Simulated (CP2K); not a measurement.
# C2H4F2OS (SMILES O=S(CF)CF) at GFN2-xTB

Aim: the energy difference between two shapes of C2H4F2OS at GFN2-xTB, from 2 runs. 

The calculation is run with CP2K 2026.2.

## 1. Starting point

C2H4F2OS: 10 atoms, total charge 0, spin state singlet. As SMILES, `O=S(CF)CF`. The shape is that of a GFN2-xTB optimisation. This is one conformer, not always the lowest.

Bond lengths: O1–S2 1.449 Å, S2–C3 1.890 Å, C3–F4 1.359 Å, S2–C5 1.890 Å, C5–F6 1.359 Å, C3–H7 1.092 Å, C3–H8 1.091 Å, C5–H9 1.092 Å, C5–H10 1.091 Å. Some angles: O1–S2–C3 105.4°, O1–S2–C5 105.4°, C3–S2–C5 91.7°, S2–C3–F4 107.4°, S2–C5–F6 107.4°, S2–C3–H7 109.3°, S2–C3–H8 111.2°, F4–C3–H7 108.2°, F4–C3–H8 107.6°, S2–C5–H9 109.4°.

## 2. The energy at GFN2-xTB

molecule.xyz

```xyz
10

O     -1.979060    -0.468810    -0.328870
S     -0.810000    -0.563310     0.521560
C      0.604600    -1.067910    -0.626290
F      0.602100    -2.424930    -0.703020
C     -0.146320     1.201200     0.658380
F     -0.806600     1.805780     1.681280
H      0.419370    -0.668640    -1.625600
H      1.569920    -0.762000    -0.219780
H     -0.370790     1.744720    -0.261710
H      0.916780     1.203900     0.904060
```

gas.inp

```
&GLOBAL
  PROJECT gas
  RUN_TYPE ENERGY
  PRINT_LEVEL MEDIUM
&END GLOBAL

&FORCE_EVAL
  METHOD QS
  &DFT
    &QS
      METHOD XTB
      EPS_DEFAULT 1.0E-10
      &XTB
        GFN_TYPE TBLITE
        &TBLITE
          METHOD GFN2
        &END TBLITE
        CHECK_ATOMIC_CHARGES F
      &END XTB
    &END QS
    &POISSON
      PERIODIC NONE
      POISSON_SOLVER ANALYTIC
    &END POISSON
    &SCF
      SCF_GUESS ATOMIC
      EPS_SCF 1.0E-06
      MAX_SCF 150
      ADDED_MOS 4
      &DIAGONALIZATION
        ALGORITHM STANDARD
      &END DIAGONALIZATION
      &MIXING
        METHOD DIRECT_P_MIXING
        ALPHA 0.4
      &END MIXING
    &END SCF
    &PRINT
      &MOMENTS
        PERIODIC F
        REFERENCE COM
        MAX_MOMENT 1
      &END MOMENTS
      &MO ON
        ENERGIES T
        OCCUPATION_NUMBERS T
        NDIGITS 6
        &EACH
          QS_SCF 0
        &END EACH
        ADD_LAST NUMERIC
      &END MO
      &HIRSHFELD OFF
      &END HIRSHFELD
    &END PRINT
  &END DFT
  &SUBSYS
    &CELL
      ABC 13.5 14.2 13.3
      PERIODIC NONE
    &END CELL
    &TOPOLOGY
      COORD_FILE_NAME molecule.xyz
      COORD_FILE_FORMAT XYZ
      &CENTER_COORDINATES
      &END CENTER_COORDINATES
    &END TOPOLOGY
  &END SUBSYS
&END FORCE_EVAL
```

Launch:

```sh
OMP_NUM_THREADS=1 cp2k.psmp -i gas.inp -o gas.out
```

Log (excerpt; [...] marks lines left out):

```text
CP2K| version string:                                       CP2K version 2026.2
[...]
 GLOBAL| Method name                                                        CP2K
[...]
 GLOBAL| Run type                                                         ENERGY
[...]
                             - Atoms:                                         10
[...]
                             - Spherical basis functions:                     33
[...]
 Number of electrons:                                                         38
[...]
  *** SCF run converged in    15 steps ***
[...]
  Fermi energy:                                                -0.27946808498807
[...]
 TB_DIPOLE| Moment [Debye]          3.54238754       0.98615118       0.32249672
 TB_DIPOLE| Derivative [a.u.]       0.00000000       0.00000000       0.00000000
[...]
 ENERGY| Total FORCE_EVAL ( QS ) energy [hartree]            -23.048276312915693
[...]
```

Wall time 0.99 s (1 thread of Intel Xeon 6975P-C (Granite Rapids), shared host); peak memory 0.19 GiB.

## 3. The distorted shape, same level

molecule.xyz

```xyz
10

O     -1.956635    -0.479561    -0.334805
S     -0.820138    -0.507110     0.520866
C      0.564246    -1.049855    -0.606619
F      0.600490    -2.439268    -0.682090
C     -0.158963     1.216863     0.647057
F     -0.830039     1.806327     1.661364
H      0.427762    -0.679230    -1.608465
H      1.583887    -0.756642    -0.224584
H     -0.393333     1.725475    -0.272023
H      0.929698     1.186353     0.922648
```

job.inp

```
&GLOBAL
    PROJECT_NAME job
    RUN_TYPE ENERGY
    PRINT_LEVEL MEDIUM
&END

&FORCE_EVAL
    METHOD QUICKSTEP
    &DFT
        CHARGE 0
        MULTIPLICITY 1
        &QS
            METHOD XTB
            EPS_DEFAULT 1.0E-10
            &XTB
                GFN_TYPE TBLITE
                &TBLITE
                    METHOD GFN2
                &END
                CHECK_ATOMIC_CHARGES F
            &END
        &END
        &POISSON
            PERIODIC NONE
            POISSON_SOLVER ANALYTIC
        &END
        &SCF
            SCF_GUESS ATOMIC
            EPS_SCF 1.0E-06
            MAX_SCF 150
            ADDED_MOS 4
            &DIAGONALIZATION
                ALGORITHM STANDARD
            &END
            &MIXING
                METHOD DIRECT_P_MIXING
                ALPHA 0.4
            &END
        &END
        &PRINT
            &MOMENTS
                PERIODIC F
                REFERENCE COM
                MAX_MOMENT 1
            &END
            &MO ON
                ENERGIES T
                OCCUPATION_NUMBERS T
                NDIGITS 6
                &EACH
                    QS_SCF 0
                &END
                ADD_LAST NUMERIC
            &END
            &HIRSHFELD OFF
            &END
        &END
    &END
    &SUBSYS
        &CELL
            ABC [angstrom] 13.5 14.2 13.3
            PERIODIC NONE
        &END
        &TOPOLOGY
            COORD_FILE_NAME molecule.xyz
            COORD_FILE_FORMAT XYZ
            &CENTER_COORDINATES
            &END
        &END
    &END
&END
```

Launch:

```sh
OMP_NUM_THREADS=1 cp2k.psmp -i job.inp -o job.out
```

Log (excerpt; [...] marks lines left out):

```text
CP2K| version string:                                       CP2K version 2026.2
[...]
 GLOBAL| Method name                                                        CP2K
[...]
 GLOBAL| Run type                                                         ENERGY
[...]
                             - Atoms:                                         10
[...]
                             - Spherical basis functions:                     33
[...]
 Number of electrons:                                                         38
[...]
  *** SCF run converged in    14 steps ***
[...]
  Fermi energy:                                                -0.27197298946534
[...]
 TB_DIPOLE| Moment [Debye]          3.32098717       1.31474097       0.37879213
 TB_DIPOLE| Derivative [a.u.]       0.00000000       0.00000000       0.00000000
[...]
 ENERGY| Total FORCE_EVAL ( QS ) energy [hartree]            -23.043497211455282
[...]
```

Wall time 1 s (1 thread of Intel Xeon 6975P-C (Granite Rapids), shared host); peak memory 0.19 GiB.

## 4. Outcome

Level: GFN2-xTB.

| quantity | value |
| --- | --- |
| first shape: total energy | -23.04828 Eh |
| first shape: dipole moment (from atomic charges alone) | 3.69 D |
| first shape: HOMO energy | -11.44 eV |
| first shape: LUMO energy | -6.73 eV |
| first shape: HOMO–LUMO gap | 4.72 eV |
| distorted shape: total energy | -23.04350 Eh |
| distorted shape: dipole moment (from atomic charges alone) | 3.59 D |
| distorted shape: HOMO energy | -11.45 eV |
| distorted shape: LUMO energy | -6.52 eV |
| distorted shape: HOMO–LUMO gap | 4.93 eV |
| energy change with the atoms displaced | 0.130 eV |

In words: With the atoms displaced the energy rises by 0.13 eV (3.0 kcal/mol). Mulliken charges (first shape) run from -0.45 on O1 to +0.48 on S2.
